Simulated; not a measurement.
in.yaml

```yaml
crystal:
  periodic: [false, false, false]
  atoms:
    - {symbol: Br, position_ang: [0.000000, -0.027447, 0.002959]}
    - {symbol: H, position_ang: [0.000000, 1.202929, -1.283344]}
    - {symbol: H, position_ang: [0.000000, 0.972928, 1.048806]}
basis:
  gaussian: {orbitals: 6-31G}
total_charge: 1
correlation: {method: fic_mrcisd_q, electrons: outside_noble_gas, active_space: {window: {electrons: 2, orbitals: 2}}}
```

```sh
$ dft run in.yaml --threads 1 --pin off --events-out ev --progress --plain --max-ram 2393MiB
```

Q: Roughly how long does this take on 1 thread of AMD EPYC 9B14, shared host, and how much host memory?

A: 0.51 s wall and 0.23 GiB.

```
326 factors; integrals over basis functions are off by at most 7.5e-4 eV
mean field evaluation 1: about -70008.0880 eV, gradient 1.8e1 eV
mean field evaluation 2: about -70008.0899 eV, gradient 1.8e1 eV
mean field evaluation 4: about -70009.2545 eV, gradient 1.2e0 eV
mean field evaluation 8: about -70009.2601 eV, gradient 8.8e-4 eV
mean field -70009.26009631 eV, -2572.7928545584 hartree, gradient 6.6e-6 eV, S^2 0.000000; 0 other end points of the search recorded, 0 dependent functions left out
reference -70009.26009631 eV, -2572.7928545584 hartree; 18, 18 occupied and 15, 15 virtual orbitals, 326 factors
state -70010.00927588 eV, -2572.8203863998 hartree
contracted CI cycle   1: correlation 0.00000000 eV, 0.0000000000 hartree, residual 1.00e1 eV
contracted CI cycle   2: correlation -1.32027088 eV, -0.0485190599 hartree, residual 1.63e0 eV
contracted CI cycle   3: correlation -1.37137549 eV, -0.0503971197 hartree, residual 3.92e-1 eV
contracted CI cycle   4: correlation -1.37367745 eV, -0.0504817151 hartree, residual 9.81e-2 eV
contracted CI cycle   5: correlation -1.37383418 eV, -0.0504874748 hartree, residual 2.97e-2 eV
contracted CI cycle   6: correlation -1.37385015 eV, -0.0504880617 hartree, residual 1.01e-2 eV
contracted CI cycle   7: correlation -1.37385211 eV, -0.0504881338 hartree, residual 3.22e-3 eV
contracted CI cycle   8: correlation -1.37385229 eV, -0.0504881403 hartree, residual 9.29e-4 eV
state -70010.00927588 eV, -2572.8203863998 hartree; corrected -70011.42324211 eV, -2572.8723487004 hartree
Total energy: -70011.42324211 eV, -2572.8723487004 hartree
```

For the same geometry and basis full CI lies 2.5 meV higher.
